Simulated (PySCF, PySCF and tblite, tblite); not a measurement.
# cyclopentanol (C₅H₁₀O): a scan of pseudorotation, part 3 of 4

PySCF and tblite. Atoms count from 0. Earlier steps stand in the parts before.

## 14. Couplings, coordinate held at 0: B3LYP/6-31G*+pcJ-1

The job: settings as JSON, then the geometry in Å.

```
{"job": {"kind": "j", "xc": "B3LYP", "basis": {"default": "6-31G*", "H": "pcJ-1"}, "nuclei": ["H"], "every": 4, "pop": false}, "charge": 0, "multiplicity": 1}
O     -2.237018    -0.456176     0.040435
C     -0.905455    -0.591924     0.475699
C      0.041347    -1.077875    -0.644126
C      1.297938    -0.218508    -0.523110
C      0.757899     1.129301    -0.052958
C     -0.296248     0.736679     0.981827
H     -2.255566     0.173287    -0.690079
H     -0.966636    -1.322810     1.285975
H     -0.439970    -0.902344    -1.609382
H      0.254186    -2.142104    -0.566374
H      1.963196    -0.632770     0.235982
H      1.844854    -0.150161    -1.462464
H      0.295547     1.657880    -0.889253
H      1.532592     1.768948     0.366388
H      0.174917     0.579006     1.951600
H     -1.072148     1.491660     1.104805
```

What it wrote:

```text
coarse grid: 12720 points
cycle   1  E = -271.7154495760  dE =  6.827e-01  |g| = 7.297e-01  |ddm| = 3.212e+00
cycle   2  E = -271.6248643540  dE =  9.059e-02  |g| = 1.007e+00  |ddm| = 1.467e+00
cycle   3  E = -271.8284557743  dE = -2.036e-01  |g| = 8.283e-02  |ddm| = 9.130e-01
cycle   4  E = -271.8295762926  dE = -1.121e-03  |g| = 4.097e-02  |ddm| = 9.901e-02
cycle   5  E = -271.8299653861  dE = -3.891e-04  |g| = 6.991e-03  |ddm| = 4.214e-02
cycle   6  E = -271.8299761367  dE = -1.075e-05  |g| = 1.239e-03  |ddm| = 8.324e-03
cycle   7  E = -271.8299764874  dE = -3.507e-07  |g| = 3.522e-04  |ddm| = 1.434e-03
final grid: 120968 points
cycle   8  E = -271.7814662932  dE = -4.518e-05  |g| = 6.519e-03  |ddm| = 2.501e-02
cycle   9  E = -271.7814585318  dE =  7.761e-06  |g| = 8.580e-03  |ddm| = 1.365e-02
cycle  10  E = -271.7814773535  dE = -1.882e-05  |g| = 6.401e-04  |ddm| = 8.100e-03
cycle  11  E = -271.7814774147  dE = -6.125e-08  |g| = 3.061e-04  |ddm| = 7.214e-04
cycle  12  E = -271.7814774313  dE = -1.657e-08  |g| = 3.816e-05  |ddm| = 2.411e-04
cycle  13  E = -271.7814774316  dE = -3.078e-10  |g| = 5.676e-06  |ddm| = 4.153e-05
converged SCF energy = -271.7814774316

Indirect spin-spin couplings (Hz)
  i      j    bonds     total        FC       PSO       DSO        SD
  6 H    7 H    3     16.169    17.563     3.103    -4.497         -
  6 H    8 H    4      0.166    -0.529    -1.568     2.263         -
  6 H    9 H    4     -0.778    -0.228     1.135    -1.686         -
  6 H   10 H    5     -0.463    -0.023     1.026    -1.466         -
  6 H   11 H    5     -0.183    -0.020     0.385    -0.548         -
  6 H   12 H    5      0.477    -0.058    -1.241     1.776         -
  6 H   13 H    5     -0.238     0.058     0.723    -1.018         -
  6 H   14 H    4     -1.078    -0.396     1.360    -2.042         -
  7 H    8 H    3      5.263     6.020     1.506    -2.263         -
  7 H    9 H    3      8.953     8.704    -0.324     0.573         -
  7 H   10 H    4     -0.165    -0.163     0.010    -0.012         -
  7 H   11 H    4     -1.365    -0.806     1.287    -1.846         -
  7 H   12 H    4     -1.099    -0.462     1.343    -1.980         -
  7 H   13 H    4     -0.214     0.256     1.110    -1.581         -
  7 H   14 H    3     10.391    10.075    -0.464     0.779         -
  7 H   15 H    3      0.769     1.260     1.068    -1.559         -
  8 H    9 H    2    -14.546   -14.294     1.746    -1.998         -
  8 H   10 H    3     12.858    13.723     1.743    -2.608         -
  8 H   11 H    3      8.017     7.913    -0.074     0.178         -
  8 H   13 H    4     -1.105    -0.556     1.232    -1.781         -
  8 H   14 H    4     -1.100    -0.471     1.393    -2.023         -
  8 H   15 H    4      0.245     0.608     0.773    -1.137         -
  9 H   10 H    3      8.250     8.172    -0.032     0.110         -
  9 H   11 H    3      0.209     0.558     0.777    -1.126         -
  9 H   12 H    4     -0.948    -0.369     1.273    -1.852         -
  9 H   13 H    4      0.837     1.380     1.316    -1.860         -
  9 H   14 H    4     -0.348    -0.004     0.734    -1.077         -
  9 H   15 H    4     -1.242    -0.609     1.404    -2.037         -
 10 H   11 H    2    -12.771   -12.409     1.896    -2.259         -
 10 H   12 H    3     12.985    13.894     1.825    -2.734         -
 10 H   13 H    3      6.353     6.330     0.094    -0.071         -
 10 H   15 H    4     -0.977    -0.408     1.268    -1.837         -
 11 H   12 H    3      6.133     6.107     0.082    -0.056         -
 11 H   13 H    3      0.523     0.836     0.697    -1.011         -
 11 H   14 H    4     -0.868    -0.307     1.250    -1.811         -
 11 H   15 H    4      1.389     1.929     1.308    -1.848         -
 12 H   13 H    2    -12.850   -12.518     1.864    -2.196         -
 12 H   14 H    3     13.229    14.101     1.757    -2.628         -
 12 H   15 H    3      8.937     8.829    -0.093     0.201         -
 13 H   14 H    3      8.694     8.598    -0.036     0.131         -
 13 H   15 H    3      0.237     0.592     0.780    -1.135         -
 14 H   15 H    2    -15.191   -14.920     1.781    -2.052         -
```

Run time: 19 s. Hardware: 1 thread of Intel Xeon at 2.80GHz, shared host; peak memory 0.89 GiB.

Key values: HOMO -6.93 eV, LUMO 1.01 eV; dipole 1.62 D.

## 15. Couplings, coordinate held at 72: B3LYP/6-31G*+pcJ-1

The job: settings as JSON, then the geometry in Å.

```
{"job": {"kind": "j", "xc": "B3LYP", "basis": {"default": "6-31G*", "H": "pcJ-1"}, "nuclei": ["H"], "every": 4, "pop": false}, "charge": 0, "multiplicity": 1}
O     -2.064037    -0.013528    -0.398877
C     -1.031446    -0.459535     0.447647
C      0.041932    -1.262491    -0.303868
C      1.087785    -0.233997    -0.772055
C      0.771467     1.077623    -0.028332
C     -0.233575     0.697164     1.061303
H     -1.664921     0.520361    -1.095060
H     -1.538553    -1.060599     1.206903
H     -0.402299    -1.810282    -1.134373
H      0.491399    -1.985817     0.375740
H      2.093293    -0.580771    -0.536657
H      1.040576    -0.087855    -1.851564
H      0.327106     1.805105    -0.710618
H      1.666088     1.533403     0.392956
H      0.283801     0.341345     1.952011
H     -0.880150     1.526991     1.342855
```

What it wrote:

```text
coarse grid: 12720 points
cycle   1  E = -271.7165941296  dE =  6.749e-01  |g| = 7.236e-01  |ddm| = 3.211e+00
cycle   2  E = -271.6219105479  dE =  9.468e-02  |g| = 1.012e+00  |ddm| = 1.488e+00
cycle   3  E = -271.8276343747  dE = -2.057e-01  |g| = 8.720e-02  |ddm| = 9.378e-01
cycle   4  E = -271.8289291465  dE = -1.295e-03  |g| = 4.049e-02  |ddm| = 1.033e-01
cycle   5  E = -271.8293066164  dE = -3.775e-04  |g| = 7.946e-03  |ddm| = 4.296e-02
cycle   6  E = -271.8293204495  dE = -1.383e-05  |g| = 1.368e-03  |ddm| = 9.457e-03
cycle   7  E = -271.8293208811  dE = -4.316e-07  |g| = 3.766e-04  |ddm| = 1.643e-03
final grid: 120968 points
cycle   8  E = -271.7816997709  dE = -4.464e-05  |g| = 6.663e-03  |ddm| = 2.764e-02
cycle   9  E = -271.7816915282  dE =  8.243e-06  |g| = 8.840e-03  |ddm| = 1.388e-02
cycle  10  E = -271.7817113054  dE = -1.978e-05  |g| = 7.017e-04  |ddm| = 8.357e-03
cycle  11  E = -271.7817113825  dE = -7.706e-08  |g| = 3.111e-04  |ddm| = 7.782e-04
cycle  12  E = -271.7817113997  dE = -1.717e-08  |g| = 4.933e-05  |ddm| = 2.624e-04
cycle  13  E = -271.7817114002  dE = -4.899e-10  |g| = 8.933e-06  |ddm| = 5.491e-05
converged SCF energy = -271.7817114002

Indirect spin-spin couplings (Hz)
  i      j    bonds     total        FC       PSO       DSO        SD
  6 H    7 H    3     16.144    17.520     3.067    -4.442         -
  6 H    8 H    4     -0.253    -0.378    -0.359     0.484         -
  6 H    9 H    4     -1.327    -0.633     1.394    -2.088         -
  6 H   10 H    5     -0.325     0.020     0.811    -1.156         -
  6 H   11 H    5      0.531     0.022    -1.228     1.736         -
  6 H   12 H    5      0.558    -0.387    -2.199     3.144         -
  6 H   13 H    5     -0.357    -0.080     0.685    -0.962         -
  6 H   14 H    4     -1.281    -0.586     1.398    -2.093         -
  6 H   15 H    4     -0.274    -0.274    -0.096     0.097         -
  7 H    8 H    3      0.145     0.456     0.744    -1.054         -
  7 H    9 H    3      5.917     5.710    -0.220     0.426         -
  7 H   10 H    4     -0.446     0.024     1.077    -1.547         -
  7 H   11 H    4     -1.126    -0.506     1.342    -1.962         -
  7 H   12 H    4     -1.195    -0.558     1.305    -1.942         -
  7 H   13 H    4     -0.424     0.110     1.256    -1.789         -
  7 H   14 H    3      5.104     4.954    -0.111     0.261         -
  7 H   15 H    3      0.470     0.712     0.631    -0.873         -
  8 H    9 H    2    -15.003   -14.715     1.802    -2.090         -
  8 H   10 H    3      2.315     2.856     1.130    -1.671         -
  8 H   11 H    3     11.464    11.252    -0.279     0.491         -
  8 H   12 H    4     -0.566    -0.213     0.732    -1.084         -
  8 H   13 H    4     -1.318    -0.734     1.383    -1.967         -
  8 H   15 H    4      1.779     2.379     1.358    -1.958         -
  9 H   10 H    3     14.405    14.180    -0.329     0.555         -
  9 H   11 H    3      8.017     8.764     1.511    -2.258         -
  9 H   12 H    4     -1.208    -0.594     1.392    -2.006         -
  9 H   13 H    4     -0.604    -0.258     0.717    -1.064         -
  9 H   14 H    4      1.036     0.831    -0.495     0.700         -
  9 H   15 H    4     -0.486     0.083     1.259    -1.829         -
 10 H   11 H    2    -14.550   -14.243     1.854    -2.162         -
 10 H   12 H    3      8.191     8.936     1.509    -2.254         -
 10 H   13 H    3     11.915    11.737    -0.218     0.397         -
 10 H   14 H    4     -0.424    -0.347     0.092    -0.169         -
 10 H   15 H    4     -1.332    -0.759     1.323    -1.895         -
 11 H   12 H    3     13.270    13.036    -0.364     0.598         -
 11 H   13 H    3      1.954     2.507     1.136    -1.689         -
 11 H   14 H    4     -1.216    -0.614     1.360    -1.962         -
 12 H   13 H    2    -14.310   -14.023     1.819    -2.106         -
 12 H   14 H    3     13.423    14.281     1.729    -2.587         -
 12 H   15 H    3      8.666     8.520    -0.139     0.285         -
 13 H   14 H    3     10.394    10.295    -0.075     0.173         -
 13 H   15 H    3      0.326     0.685     0.795    -1.154         -
 14 H   15 H    2    -13.858   -13.548     1.822    -2.132         -
```

Run time: 20 s. Hardware: 1 thread of Intel Xeon at 2.80GHz, shared host; peak memory 0.88 GiB.

This run: HOMO -7.00 eV, LUMO 0.80 eV; dipole 1.65 D.

## 16. Couplings, coordinate held at 144.1: B3LYP/6-31G*+pcJ-1

The job: settings as JSON, then the geometry in Å.

```
{"job": {"kind": "j", "xc": "B3LYP", "basis": {"default": "6-31G*", "H": "pcJ-1"}, "nuclei": ["H"], "every": 4, "pop": false}, "charge": 0, "multiplicity": 1}
O     -2.122795    -0.302204    -0.340477
C     -0.988619    -0.504966     0.469658
C      0.137063    -1.239614    -0.274065
C      0.944563    -0.114950    -0.915442
C      0.988335     0.953937     0.178587
C     -0.348617     0.824645     0.928078
H     -1.852649     0.203051    -1.115969
H     -1.364272    -1.088126     1.314161
H     -0.263543    -1.948489    -0.997403
H      0.754428    -1.781251     0.442342
H      1.938798    -0.435991    -1.221866
H      0.427138     0.265145    -1.799293
H      1.134772     1.952685    -0.230430
H      1.816633     0.745060     0.856745
H     -0.198160     0.831675     2.005859
H     -1.025048     1.645093     0.684254
```

What it wrote:

```text
coarse grid: 12720 points
cycle   1  E = -271.7158435045  dE =  6.807e-01  |g| = 7.270e-01  |ddm| = 3.216e+00
cycle   2  E = -271.6200852783  dE =  9.576e-02  |g| = 1.017e+00  |ddm| = 1.506e+00
cycle   3  E = -271.8279857033  dE = -2.079e-01  |g| = 8.712e-02  |ddm| = 9.514e-01
cycle   4  E = -271.8292677357  dE = -1.282e-03  |g| = 4.113e-02  |ddm| = 1.033e-01
cycle   5  E = -271.8296586435  dE = -3.909e-04  |g| = 7.677e-03  |ddm| = 4.298e-02
cycle   6  E = -271.8296715746  dE = -1.293e-05  |g| = 1.337e-03  |ddm| = 9.149e-03
cycle   7  E = -271.8296719846  dE = -4.100e-07  |g| = 3.769e-04  |ddm| = 1.570e-03
final grid: 120968 points
cycle   8  E = -271.7819851638  dE = -4.716e-05  |g| = 6.488e-03  |ddm| = 2.727e-02
cycle   9  E = -271.7819778019  dE =  7.362e-06  |g| = 8.475e-03  |ddm| = 1.354e-02
cycle  10  E = -271.7819961622  dE = -1.836e-05  |g| = 6.640e-04  |ddm| = 8.033e-03
cycle  11  E = -271.7819962291  dE = -6.685e-08  |g| = 3.208e-04  |ddm| = 7.668e-04
cycle  12  E = -271.7819962472  dE = -1.813e-08  |g| = 4.988e-05  |ddm| = 2.681e-04
cycle  13  E = -271.7819962477  dE = -4.975e-10  |g| = 7.698e-06  |ddm| = 5.257e-05
converged SCF energy = -271.7819962477

Indirect spin-spin couplings (Hz)
  i      j    bonds     total        FC       PSO       DSO        SD
  6 H    7 H    3     16.365    17.750     3.084    -4.470         -
  6 H    8 H    4     -0.213    -0.299    -0.274     0.360         -
  6 H    9 H    4     -1.260    -0.560     1.394    -2.095         -
  6 H   10 H    5     -0.243    -0.006     0.610    -0.847         -
  6 H   11 H    5      0.594    -0.405    -2.316     3.316         -
  6 H   13 H    5     -0.436    -0.038     0.937    -1.335         -
  6 H   14 H    4     -1.139    -0.466     1.345    -2.018         -
  6 H   15 H    4     -0.166    -0.557    -0.944     1.336         -
  7 H    8 H    3      0.183     0.475     0.720    -1.012         -
  7 H    9 H    3      6.657     6.468    -0.206     0.395         -
  7 H   10 H    4     -0.185     0.354     1.274    -1.813         -
  7 H   11 H    4     -1.181    -0.532     1.316    -1.965         -
  7 H   12 H    4     -1.158    -0.559     1.365    -1.964         -
  7 H   13 H    4     -0.392    -0.083     0.666    -0.974         -
  7 H   14 H    3      8.280     8.019    -0.361     0.622         -
  7 H   15 H    3      0.693     1.203     1.090    -1.600         -
  8 H    9 H    2    -13.864   -13.553     1.817    -2.127         -
  8 H   10 H    3      0.368     0.662     0.671    -0.966         -
  8 H   11 H    3      6.865     6.798     0.006     0.061         -
  8 H   12 H    4      0.920     1.458     1.313    -1.851         -
  8 H   13 H    4     -1.123    -0.569     1.242    -1.796         -
  8 H   14 H    4     -1.142    -0.545     1.331    -1.928         -
  8 H   15 H    4      1.192     1.742     1.216    -1.766         -
  9 H   10 H    3      7.573     7.542     0.077    -0.045         -
  9 H   11 H    3     14.347    15.244     1.796    -2.692         -
  9 H   12 H    4     -0.881    -0.304     1.285    -1.862         -
  9 H   14 H    4      0.182     0.238     0.069    -0.125         -
  9 H   15 H    4     -0.609     0.003     1.362    -1.974         -
 10 H   11 H    2    -13.286   -12.984     1.825    -2.128         -
 10 H   12 H    3      0.191     0.562     0.804    -1.175         -
 10 H   13 H    3      8.194     8.097    -0.044     0.140         -
 10 H   15 H    4     -1.417    -0.846     1.317    -1.888         -
 11 H   12 H    3      8.452     8.357    -0.080     0.176         -
 11 H   13 H    3     12.575    13.443     1.748    -2.616         -
 11 H   14 H    4     -1.247    -0.635     1.356    -1.968         -
 11 H   15 H    4     -0.354    -0.305     0.044    -0.092         -
 12 H   13 H    2    -13.588   -13.249     1.880    -2.219         -
 12 H   14 H    3      1.585     2.127     1.120    -1.662         -
 12 H   15 H    3     11.097    10.902    -0.252     0.448         -
 13 H   14 H    3     13.222    13.001    -0.319     0.541         -
 13 H   15 H    3      8.426     9.172     1.522    -2.269         -
 14 H   15 H    2    -16.005   -15.741     1.768    -2.032         -
```

Run time: 20 s. Hardware: 1 thread of Intel Xeon at 2.80GHz, shared host; peak memory 0.88 GiB.

In short: HOMO -6.99 eV, LUMO 0.91 eV; dipole 1.64 D.

## 17. Couplings, coordinate held at 216: B3LYP/6-31G*+pcJ-1

The job: settings as JSON, then the geometry in Å.

```
{"job": {"kind": "j", "xc": "B3LYP", "basis": {"default": "6-31G*", "H": "pcJ-1"}, "nuclei": ["H"], "every": 4, "pop": false}, "charge": 0, "multiplicity": 1}
O     -2.231130    -0.709811     0.342968
C     -0.857611    -0.517182     0.562194
C      0.042015    -1.117807    -0.544117
C      1.143470    -0.083445    -0.822989
C      1.050751     0.919751     0.329395
C     -0.438407     0.957815     0.645157
H     -2.477532    -0.260760    -0.474586
H     -0.663527    -1.011726     1.518066
H     -0.556536    -1.311227    -1.435403
H      0.459810    -2.069271    -0.219977
H      2.129285    -0.541573    -0.884910
H      0.952611     0.426275    -1.768760
H      1.449162     1.897470     0.062594
H      1.599054     0.547137     1.195880
H     -0.661206     1.396009     1.615946
H     -0.972057     1.527310    -0.120314
```

What it wrote:

```text
coarse grid: 12720 points
cycle   1  E = -271.7167886865  dE =  6.824e-01  |g| = 7.251e-01  |ddm| = 3.218e+00
cycle   2  E = -271.6341492952  dE =  8.264e-02  |g| = 9.852e-01  |ddm| = 1.443e+00
cycle   3  E = -271.8285138872  dE = -1.944e-01  |g| = 7.840e-02  |ddm| = 8.797e-01
cycle   4  E = -271.8294817508  dE = -9.679e-04  |g| = 4.039e-02  |ddm| = 9.582e-02
cycle   5  E = -271.8298602113  dE = -3.785e-04  |g| = 6.276e-03  |ddm| = 4.180e-02
cycle   6  E = -271.8298688878  dE = -8.676e-06  |g| = 1.142e-03  |ddm| = 7.481e-03
final grid: 120968 points
cycle   7  E = -271.7817297080  dE = -4.546e-05  |g| = 7.417e-03  |ddm| = 2.645e-02
cycle   8  E = -271.7817193574  dE =  1.035e-05  |g| = 9.844e-03  |ddm| = 1.559e-02
cycle   9  E = -271.7817439294  dE = -2.457e-05  |g| = 7.916e-04  |ddm| = 9.329e-03
cycle  10  E = -271.7817440303  dE = -1.009e-07  |g| = 3.126e-04  |ddm| = 8.531e-04
cycle  11  E = -271.7817440477  dE = -1.746e-08  |g| = 3.681e-05  |ddm| = 2.509e-04
cycle  12  E = -271.7817440480  dE = -2.892e-10  |g| = 5.379e-06  |ddm| = 4.185e-05
converged SCF energy = -271.7817440480

Indirect spin-spin couplings (Hz)
  i      j    bonds     total        FC       PSO       DSO        SD
  6 H    7 H    3     15.801    17.193     3.100    -4.492         -
  6 H    8 H    4      0.323    -0.246    -1.272     1.841         -
  6 H    9 H    4     -0.713    -0.133     1.190    -1.771         -
  6 H   10 H    5     -0.362     0.023     0.924    -1.309         -
  6 H   12 H    5     -0.370    -0.108     0.650    -0.913         -
  6 H   13 H    5     -0.430     0.045     1.080    -1.555         -
  6 H   14 H    4     -0.530    -0.133     0.847    -1.244         -
  6 H   15 H    4      0.416    -0.284    -1.531     2.231         -
  7 H    8 H    3      5.552     6.296     1.497    -2.242         -
  7 H    9 H    3     11.287    10.977    -0.444     0.755         -
  7 H   10 H    4     -0.409    -0.104     0.689    -0.994         -
  7 H   11 H    4     -1.087    -0.474     1.354    -1.968         -
  7 H   12 H    4     -1.188    -0.663     1.213    -1.738         -
  7 H   13 H    4      0.241    -0.063    -0.632     0.936         -
  7 H   14 H    3      7.085     6.907    -0.142     0.320         -
  7 H   15 H    3      9.180    10.073     1.709    -2.602         -
  8 H    9 H    2    -15.251   -15.013     1.761    -1.999         -
  8 H   10 H    3      2.049     2.591     1.121    -1.664         -
  8 H   11 H    3     13.807    13.566    -0.373     0.614         -
  8 H   12 H    4      0.599     1.086     1.128    -1.615         -
  8 H   13 H    4     -1.165    -0.565     1.342    -1.942         -
  8 H   14 H    4     -1.187    -0.572     1.344    -1.960         -
  9 H   10 H    3     11.440    11.266    -0.208     0.381         -
  9 H   11 H    3      8.156     8.909     1.533    -2.286         -
  9 H   12 H    4     -1.244    -0.666     1.320    -1.898         -
  9 H   13 H    4     -0.295    -0.239     0.068    -0.124         -
  9 H   15 H    4     -1.069    -0.447     1.358    -1.980         -
 10 H   11 H    2    -13.547   -13.212     1.884    -2.219         -
 10 H   12 H    3      0.206     0.573     0.807    -1.173         -
 10 H   13 H    3      8.433     8.353    -0.031     0.111         -
 10 H   14 H    4      0.858     1.400     1.312    -1.854         -
 10 H   15 H    4     -1.006    -0.439     1.266    -1.833         -
 11 H   12 H    3      7.952     7.858    -0.022     0.117         -
 11 H   13 H    3     12.522    13.403     1.783    -2.664         -
 11 H   14 H    4     -1.024    -0.467     1.240    -1.797         -
 12 H   13 H    2    -12.856   -12.495     1.900    -2.261         -
 12 H   14 H    3      0.478     0.771     0.672    -0.965         -
 12 H   15 H    3      6.626     6.598     0.061    -0.034         -
 13 H   14 H    3      6.205     6.174     0.084    -0.053         -
 13 H   15 H    3     13.569    14.466     1.801    -2.699         -
 14 H   15 H    2    -12.648   -12.391     1.767    -2.024         -
```

Wall time 19 s (1 thread of Intel Xeon at 2.80GHz, shared host); peak memory 0.87 GiB.

Key values: HOMO -6.91 eV, LUMO 1.10 eV; dipole 1.58 D.

(Part 3 of 4 ends here.)
